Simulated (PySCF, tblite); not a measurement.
# 2-ethylthiirane (C4H8S): isotopologues and vibrational averages

How do isotopes change the rotational constants and shieldings of 2-ethylthiirane (C4H8S) (`CC[C@H]1CS1`)?

Programs: PySCF 2.14.0 with density-fitted response routines of our own, and tblite 0.8.0. All values are computed, except where a source is named. Atoms count from 0 throughout.

## 1. The starting structure

13 atoms, charge 0, multiplicity 1; geometry from: force field or distance geometry start.

Bonds of the start (Å): C0–C1 1.46, C0–H5 1.09, C0–H6 1.12, C0–H7 1.10, C1–C2 1.57, C1–H8 1.16, C1–H9 1.08, C2–C3 1.47, C2–H10 1.12, C2–S4 1.80, C3–H11 1.05, C3–H12 1.16, C3–S4 1.85.

## 2. GFN2-xTB relaxation, lowest of a short conformer search

What the job is given:

```
{"job": {"xc": "GFN2-xTB", "basis": "xTB", "kind": "relax"}, "charge": 0, "multiplicity": 1}
C     -1.281900     0.747600    -0.027700
C     -0.784400    -0.623600    -0.012200
C      0.715100    -0.646100    -0.463100
C      1.665300     0.241700     0.229700
S      1.783500    -1.558500     0.654800
H     -0.727400     1.419100    -0.676500
H     -1.332700     1.128500     1.026900
H     -2.303600     0.735200    -0.423500
H     -0.802000    -1.003300     1.079400
H     -1.391200    -1.251400    -0.654400
H      0.738100    -0.772700    -1.578100
H      2.407800     0.706900    -0.357700
H      1.295800     0.878500     1.131500
```

Run with:

```bash
$ OMP_NUM_THREADS=1 python ens_run.py task.json out
```

One launch serves the whole session.

The program printed:

```text
step      E/eV     max force
  0    -431.17461    3.136
  1    -431.50851    0.995
  2    -431.57901    0.694
  3    -431.65052    0.599
  4    -431.67347    0.458
  5    -431.69330    0.324
  6    -431.70341    0.315
  7    -431.70943    0.184
  8    -431.71199    0.138
  9    -431.71371    0.117
 10    -431.71507    0.118
 11    -431.71647    0.109
 12    -431.71800    0.122
 13    -431.71975    0.143
 14    -431.72168    0.137
 15    -431.72368    0.125
 16    -431.72560    0.131
 17    -431.72753    0.122
 18    -431.72957    0.120
 19    -431.73178    0.118
 20    -431.73424    0.139
 21    -431.73715    0.158
 22    -431.74115    0.190
 23    -431.74728    0.215
 24    -431.75471    0.279
 25    -431.76140    0.250
 26    -431.76408    0.376
 27    -431.77432    0.313
 28    -431.77916    0.250
 29    -431.79063    0.208
 30    -431.79368    0.214
 31    -431.80056    0.185
 32    -431.80538    0.245
 33    -431.81118    0.245
 34    -431.81539    0.317
 35    -431.81963    0.164
 36    -431.82261    0.164
 37    -431.82719    0.170
 38    -431.83020    0.170
 39    -431.83339    0.123
 40    -431.83581    0.115
 41    -431.83711    0.135
 42    -431.83891    0.129
 43    -431.83972    0.076
 44    -431.84080    0.063
 45    -431.84117    0.062
 46    -431.84172    0.052
 47    -431.84206    0.038
 48    -431.84247    0.051
 49    -431.84285    0.052
 50    -431.84320    0.058
 51    -431.84355    0.059
 52    -431.84399    0.058
 53    -431.84452    0.074
 54    -431.84498    0.057
 55    -431.84523    0.034
 56    -431.84537    0.028
 57    -431.84550    0.032
 58    -431.84565    0.040
 59    -431.84580    0.032
 60    -431.84588    0.017
 61    -431.84591    0.015
 62    -431.84594    0.014
 63    -431.84597    0.012
 64    -431.84600    0.011
 65    -431.84602    0.012
 66    -431.84605    0.014
 67    -431.84609    0.016
 68    -431.84615    0.020
 69    -431.84623    0.022
 70    -431.84631    0.023
 71    -431.84639    0.022
 72    -431.84647    0.020
 73    -431.84655    0.019
 74    -431.84663    0.017
 75    -431.84667    0.017
 76    -431.84670    0.016
 77    -431.84673    0.013
 78    -431.84676    0.011
 79    -431.84679    0.009
 80    -431.84680    0.008
 81    -431.84681    0.009
 82    -431.84681    0.007
 83    -431.84682    0.006
 84    -431.84683    0.006
 85    -431.84684    0.008
 86    -431.84684    0.006
 87    -431.84685    0.006
 88    -431.84685    0.005
 89    -431.84685    0.003
```

The energy fell by 0.672 eV, and the atoms moved 0.52 Å (root mean square).

## 3. Tight optimisation and Hessian

What the job is given:

```
{"job": {"xc": "B3LYP", "basis": "pcSseg-1", "grid": 2, "temperatures": [200, 400], "kind": "geom"}, "charge": 0, "multiplicity": 1}
C     -1.456995     0.768470    -0.193415
C     -0.737768    -0.558502     0.035565
C      0.692957    -0.473387    -0.430121
C      1.735544     0.081971     0.464175
S      1.865704    -1.695694     0.202080
H     -1.462706     1.022008    -1.251148
H     -0.961353     1.570305     0.349298
H     -2.485875     0.701848     0.150372
H     -0.756561    -0.814170     1.096939
H     -1.249415    -1.354158    -0.510437
H      0.808978    -0.284535    -1.493271
H      2.539712     0.669023     0.041286
H      1.450226     0.368768     1.467766
```

The program printed:

```text
step   0  E = -15113.1881275 eV  max force = 1.04037
step   1  E = -15113.2309509 eV  max force = 0.14606
step   2  E = -15113.2320643 eV  max force = 0.03659
step   3  E = -15113.2324501 eV  max force = 0.00937
step   4  E = -15113.2324586 eV  max force = 0.00222
step   5  E = -15113.2324588 eV  max force = 0.00025
step   6  E = -15113.2324588 eV  max force = 0.00025
harmonic wavenumbers (cm-1): 107.1 204.8 226.2 344.9 415.5 631.6 683.9 797.1 850.1 922.4 958.2 1001.2 1054.7 1062.1 1094.5 1182.0 1196.7 1281.2 1341.4 1402.2 1408.7 1474.9 1487.6 1490.4 1498.2 3017.7 3027.2 3059.7 3087.8 3091.4 3096.2 3113.8 3182.2
```

Run time: 13 min. Hardware: 1 thread of Intel Xeon Platinum 8488C, shared host; peak memory 0.65 GiB.

## 4. Displacements along the modes, parent

What the job is given:

```
{"job": {"xc": "B3LYP", "basis": "pcSseg-1", "grid": 2, "temperatures": [200, 400], "kind": "vib", "mass_numbers": [12, 12, 12, 12, 32, 1, 1, 1, 1, 1, 1, 1, 1]}, "charge": 0, "multiplicity": 1}
C     -1.485496     0.774420    -0.203702
C     -0.734889    -0.540213     0.041611
C      0.706183    -0.473027    -0.418255
C      1.764058     0.062229     0.468417
S      1.897885    -1.748430     0.181899
H     -1.499380     1.035745    -1.268663
H     -1.022757     1.608093     0.337751
H     -2.525868     0.696602     0.131085
H     -0.756596    -0.800235     1.106920
H     -1.238958    -1.359234    -0.485938
H      0.830158    -0.262289    -1.481404
H      2.563396     0.661892     0.037080
H      1.484711     0.346391     1.482286
```

The program printed:

```text
mode    cm-1    km/mol   phi_rrr   E(+)/cm-1  E(-)/cm-1
  1    107.13     0.80      -8.8      21.87      21.91
  2    204.79     1.35       3.7      38.48      37.97
  3    226.16     0.29      -4.7      55.35      56.16
  4    344.94     1.83      35.2      63.43      60.84
  5    415.55     0.29      31.5      76.40      74.09
  6    631.55    23.48    -146.8     108.58     119.17
  7    683.91     7.98    -119.5     118.97     127.63
  8    797.12     2.93      11.0     145.02     144.36
  9    850.14     2.92      89.2     156.56     150.06
 10    922.36     2.25      -4.0     167.74     167.77
 11    958.23     2.53     -18.0     172.37     173.62
 12   1001.25     1.06     -84.7     177.33     183.46
 13   1054.75     5.22      44.1     191.97     188.55
 14   1062.06     5.85      21.7     193.03     191.46
 15   1094.46    18.36     -43.3     195.80     198.68
 16   1181.99     2.25    -103.9     209.12     216.61
 17   1196.68     1.52     -63.9     213.18     217.79
 18   1281.23     1.78       4.1     231.20     230.71
 19   1341.41     2.82      -3.1     241.94     242.09
 20   1402.21     0.19      -5.7     252.32     252.87
 21   1408.69     3.98     -82.6     250.83     256.75
 22   1474.92     1.00      37.6     266.96     264.30
 23   1487.60     3.94     -46.8     266.11     269.55
 24   1490.40    12.76      14.5     268.81     267.82
 25   1498.19     9.25     -21.3     268.97     270.47
 26   3017.73    24.44   -1053.4     507.00     582.76
 27   3027.24    15.99   -1303.2     500.72     594.34
 28   3059.66     2.44    -112.8     548.78     556.72
 29   3087.77    30.36    -246.4     548.89     566.57
 30   3091.39    25.39     952.5     593.88     525.48
 31   3096.22    11.56    1335.8     607.98     511.94
 32   3113.78    14.60    1833.6     631.46     499.80
 33   3182.23     3.90    -247.3     566.93     584.60
```

Wall time 16 min (1 thread of Intel Xeon Platinum 8488C, shared host); peak memory 0.76 GiB.

## 5. Displacements along the modes, 2H at atom 10

Changed since step 4:

```diff
@@ -1,2 +1,2 @@
-{"job": {"xc": "B3LYP", "basis": "pcSseg-1", "grid": 2, "temperatures": [200, 400], "kind": "vib", "mass_numbers": [12, 12, 12, 12, 32, 1, 1, 1, 1, 1, 1, 1, 1]}, "charge": 0, "multiplicity": 1}
+{"job": {"xc": "B3LYP", "basis": "pcSseg-1", "grid": 2, "temperatures": [200, 400], "kind": "vib", "mass_numbers": [12, 12, 12, 12, 32, 1, 1, 1, 1, 1, 2, 1, 1]}, "charge": 0, "multiplicity": 1}
 C     -1.485496     0.774420    -0.203702
```

The program printed:

```text
mode    cm-1    km/mol   phi_rrr   E(+)/cm-1  E(-)/cm-1
  1    106.16     0.74       8.6      21.83      21.84
  2    203.78     1.40      -3.0      37.49      37.90
  3    224.91     0.22       4.9      57.25      56.39
  4    343.88     1.78      35.0      63.23      60.65
  5    411.17     0.25     -31.9      73.29      75.63
  6    627.79    26.66     109.4     117.07     109.16
  7    650.52     1.53      35.8     118.52     115.89
  8    776.82     4.48      20.7     141.30     139.65
  9    792.75     1.31     -12.4     142.80     143.62
 10    854.41     3.73      75.8     156.80     151.29
 11    886.96     5.10      34.0     161.28     158.75
 12    929.49     2.70       0.8     169.20     168.86
 13    995.19     1.11    -152.7     173.87     184.83
 14   1038.72     2.52      62.7     189.61     185.25
 15   1075.16    12.18      14.5     195.41     194.07
 16   1089.72    12.40      62.7     198.60     194.05
 17   1170.12     0.24      30.7     211.86     209.56
 18   1256.18     1.08     -36.6     224.85     227.69
 19   1318.58     1.17      13.2     238.11     237.12
 20   1358.83     0.92     -28.2     244.03     246.06
 21   1407.11     3.29     124.5     258.13     249.09
 22   1473.14     1.04     -51.8     263.52     267.19
 23   1487.10     3.88      51.3     269.61     265.86
 24   1490.20    11.82      -6.9     268.06     268.51
 25   1498.15     9.30      21.2     270.46     268.97
 26   2294.66     4.13   -1244.1     371.38     460.77
 27   3017.74    24.61    1053.0     582.74     507.02
 28   3027.28    16.38    1303.6     594.36     500.72
 29   3060.55     2.76     130.4     557.52     548.32
 30   3088.49    35.87    -244.8     549.05     566.65
 31   3091.39    25.39    -961.2     525.18     594.20
 32   3096.23    12.10   -1332.8     512.05     607.86
 33   3181.75     3.27     250.2     584.66     566.79
```

It took 16 min on 1 thread of Intel Xeon Platinum 8488C, shared host; peak memory 0.66 GiB.

## 6. Vibrational averages by isotopologue

What the job is given:

```
{"job": {"xc": "B3LYP", "basis": "pcSseg-1", "grid": 2, "temperatures": [200, 400], "kind": "iso"}, "charge": 0, "multiplicity": 1}
C     -1.485496     0.774420    -0.203702
C     -0.734889    -0.540213     0.041611
C      0.706183    -0.473027    -0.418255
C      1.764058     0.062229     0.468417
S      1.897885    -1.748430     0.181899
H     -1.499380     1.035745    -1.268663
H     -1.022757     1.608093     0.337751
H     -2.525868     0.696602     0.131085
H     -0.756596    -0.800235     1.106920
H     -1.238958    -1.359234    -0.485938
H      0.830158    -0.262289    -1.481404
H      2.563396     0.661892     0.037080
H      1.484711     0.346391     1.482286
```

The program printed:

```text
parent
  Be/MHz 10631.693 2198.22 1978.769
  B0/MHz 10523.142 2183.3 1964.236
  ZPE/cm-1 24396.9
  <sigma>(0 K)/ppm 159.311 138.225 132.260 143.374 639.578 29.727 29.857 29.619 30.089 28.550 28.275 28.533 28.968
2H at atom 10
  Be/MHz 10113.558 2174.875 1978.208
  B0/MHz 10012.033 2160.037 1963.593
  ZPE/cm-1 23662.5
  <sigma>(0 K)/ppm 159.328 138.389 132.704 143.472 640.824 29.729 29.857 29.618 30.090 28.553 28.410 28.539 28.972
```

Rotational constants (MHz) at equilibrium and in the ground state:

```csv
isotopologue,Be,B0,zero-point change (cm⁻¹)
parent,"10631.7, 2198.2, 1978.8","10523.1, 2183.3, 1964.2",0.0
2H at atom 10,"10113.6, 2174.9, 1978.2","10012.0, 2160.0, 1963.6",-734.4
```

Shieldings of the first species (ppm): at equilibrium, the vibrational parts at 0 K, and the averages:

| atom | equilibrium | anharmonic | harmonic | 0 K | 200 K | 400 K |
| --- | --- | --- | --- | --- | --- | --- |
| C0 | 164.21 | 0.50 | -5.40 | 159.31 | 159.28 | 159.22 |
| C1 | 143.96 | -1.28 | -4.46 | 138.22 | 138.42 | 138.65 |
| C2 | 136.55 | -1.51 | -2.78 | 132.26 | 132.13 | 131.65 |
| C3 | 147.70 | -1.21 | -3.12 | 143.37 | 143.22 | 142.79 |
| S4 | 672.83 | -7.10 | -26.15 | 639.58 | 637.34 | 630.92 |
| H5 | 30.43 | 0.08 | -0.78 | 29.73 | 29.72 | 29.71 |
| H6 | 30.57 | 0.08 | -0.79 | 29.86 | 29.84 | 29.81 |
| H7 | 30.32 | 0.08 | -0.78 | 29.62 | 29.62 | 29.60 |
| H8 | 30.86 | -0.18 | -0.59 | 30.09 | 30.05 | 29.97 |
| H9 | 29.29 | -0.15 | -0.59 | 28.55 | 28.54 | 28.52 |
| H10 | 28.94 | -0.20 | -0.47 | 28.27 | 28.27 | 28.24 |
| H11 | 29.16 | -0.14 | -0.49 | 28.53 | 28.53 | 28.50 |
| H12 | 29.59 | -0.15 | -0.47 | 28.97 | 28.95 | 28.91 |

Isotope effects on the shieldings at 0 K (ppb; positive means more shielded):

| atom | 2H at atom 10 |
| --- | --- |
| C0 | 16 |
| C1 | 164 |
| C2 | 443 |
| C3 | 98 |
| S4 | 1246 |
| H5 | 2 |
| H6 | 0 |
| H7 | 0 |
| H8 | 2 |
| H9 | 4 |
| H10 | 136 |
| H11 | 6 |
| H12 | 5 |

## 7. Outcome

| quantity | value |
| --- | --- |
| point group | C1 |
| B0 of the first species | 10523.1, 2183.3, 1964.2 MHz |
| zero-point energy | 24397 cm⁻¹ |
| zero-point change of σ(S4) | -33.25 ppm |

**Reading.** Zero-point motion changes the shielding of S4 most, by -33.25 ppm. The largest secondary isotope effect is 1246 ppb on S4, 2 bonds from the change (2H at atom 10). The job flags a low mode; perturbation theory is less sure for low modes. Internal rotors are held in one well.
